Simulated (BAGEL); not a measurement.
**UHF/3-21G (density fitting with cc-pvqz-jkfit) run of CF (SMILES [C]F)**

Aim: the vertical ionisation energy of CF at UHF/3-21G (density fitting with cc-pvqz-jkfit), from 2 runs. 

The results are computed with BAGEL 1.2.2.

1 further run of the same task is left out (set aside as unsound or not needed).

**1. The structure to begin with**

The species is CF (2 atoms), meant as a doublet with charge 0. As SMILES, `[C]F`. The shape is that of a PBE0-D4/def2-TZVP optimisation.

Bond lengths: C1–F2 1.268 Å.

**2. A single-point energy at UHF/3-21G (density fitting with cc-pvqz-jkfit)**

Input file hf.json:

```json
{ "bagel": [

{
  "title": "molecule",
  "basis": "3-21g",
  "df_basis": "cc-pvqz-jkfit",
  "angstrom": "true",
  "geometry": [
    { "atom": "C", "xyz": [       0.000000,       0.000000,       0.003080 ] },
    { "atom": "F", "xyz": [       0.000000,       0.000000,       1.271320 ] }
  ]
},

{
  "title": "uhf",
  "nopen": 1
},

{
  "title": "print",
  "file": "orbitals.molden",
  "orbitals": "true"
}

]}
```

The run is started by

```
BAGEL_NUM_THREADS=1 BAGEL hf.json > hf.out
```

Output:

```text
* using 1 threads per process

  ===============================================================
  ===============================================================

  *** Geometry ***

  { "atom" : "C", "xyz" : [      0.000000,      0.000000,      0.005820 ] },
  { "atom" : "F", "xyz" : [      0.000000,      0.000000,      2.402447 ] },

  Number of auxiliary basis functions:      212

  Since a DF basis is specified, we compute 2- and 3-index integrals:
    o Being stored without compression. Storage requirement is 0.001 GB

  Number of basis functions:       18
  Number of electrons      :       15

    * METHOD: MOLECULE                             0.03

  *** Open-shell HF ***

  === Nuclear Repulsion ===
    22.5316733238

      * DIIS with orbital gradients will be used.

  === UHF iteration (3-21g) ===
      0       -136.37814812          0.07864467           0.00
      1       -136.40881679          0.05412721           0.00
      2       -136.41837968          0.03407956           0.00
      3       -136.42411023          0.00166169           0.00
      4       -136.42427195          0.00036591           0.00
      5       -136.42428180          0.00011301           0.00
      6       -136.42428321          0.00002582           0.00
      7       -136.42428338          0.00001238           0.00
      8       -136.42428344          0.00000241           0.00
      9       -136.42428344          0.00000079           0.00
     10       -136.42428344          0.00000041           0.00
     11       -136.42428344          0.00000010           0.00
     12       -136.42428344          0.00000002           0.00
     13       -136.42428344          0.00000001           0.00
     14       -136.42428344          0.00000001           0.00
    * SCF iteration converged.

    * S^2 (UHF) is 0.7547

    * Permanent dipole moment:
           (   -0.000000,    -0.000000,    -0.084135) a.u.

    * METHOD: UHF                                  0.06

    * METHOD: PRINT                                0.00

  ===============================================================
```

It took 0.22 s on 1 thread of Arm Neoverse V1, shared host.

**3. The singlet cation at the same level**

Input file calc.json:

```json
{ "bagel": [

{
  "title": "molecule",
  "basis": "3-21g",
  "df_basis": "cc-pvqz-jkfit",
  "angstrom": true,
  "geometry": [
    { "atom": "C", "xyz": [       0.000000,       0.000000,       0.003080 ] },
    { "atom": "F", "xyz": [       0.000000,       0.000000,       1.271320 ] }
  ]
},

{ "title": "hf", "charge": 1 },

{ "title": "print", "file": "orbitals.molden", "orbitals": true }

]}
```

The run is started by

```
BAGEL_NUM_THREADS=1 BAGEL calc.json > calc.out
```

Output:

```text
* using 1 threads per process

  ===============================================================
  ===============================================================

  *** Geometry ***

  { "atom" : "C", "xyz" : [      0.000000,      0.000000,      0.005820 ] },
  { "atom" : "F", "xyz" : [      0.000000,      0.000000,      2.402447 ] },

  Number of auxiliary basis functions:      212

  Since a DF basis is specified, we compute 2- and 3-index integrals:
    o Being stored without compression. Storage requirement is 0.001 GB

  Number of basis functions:       18
  Number of electrons      :       15

    * METHOD: MOLECULE                             0.02

  *** RHF ***

  === Nuclear Repulsion ===
    22.5316733238

      * DIIS with orbital gradients will be used.

  === RHF iteration (3-21g) ===
      0       -135.98527350          0.05135289           0.00
      1       -136.02399822          0.05000753           0.00
      2       -136.06677800          0.00240992           0.00
      3       -136.06719780          0.00106345           0.00
      4       -136.06729023          0.00022757           0.00
      5       -136.06729393          0.00003145           0.00
      6       -136.06729398          0.00000283           0.00
      7       -136.06729398          0.00000037           0.00
      8       -136.06729398          0.00000006           0.00
      9       -136.06729398          0.00000003           0.00
     10       -136.06729398          0.00000000           0.00
    * SCF iteration converged.

    * Permanent dipole moment:
           (   -0.000000,     0.000000,     0.963230) a.u.

    * METHOD: HF                                   0.04

    * METHOD: PRINT                                0.00

  ===============================================================
```

Run time: 0.18 s. Hardware: 1 thread of Arm Neoverse V1, shared host.

**4. What came out**

Level: UHF/3-21G (density fitting with cc-pvqz-jkfit).

| quantity | value |
| --- | --- |
| doublet CF: total energy | -136.42428 Eh |
| doublet CF: dipole moment | 0.21 D |
| doublet CF: ⟨S²⟩ | 0.755 |
| singlet cation: total energy | -136.06729 Eh |
| singlet cation: HOMO energy | -26.93 eV |
| singlet cation: LUMO energy | -8.90 eV |
| singlet cation: HOMO–LUMO gap | 18.03 eV |
| vertical ionisation energy (to the singlet cation) | 9.714 eV |

In words: Removing an electron at fixed nuclei costs 9.71 eV (937 kJ/mol). 
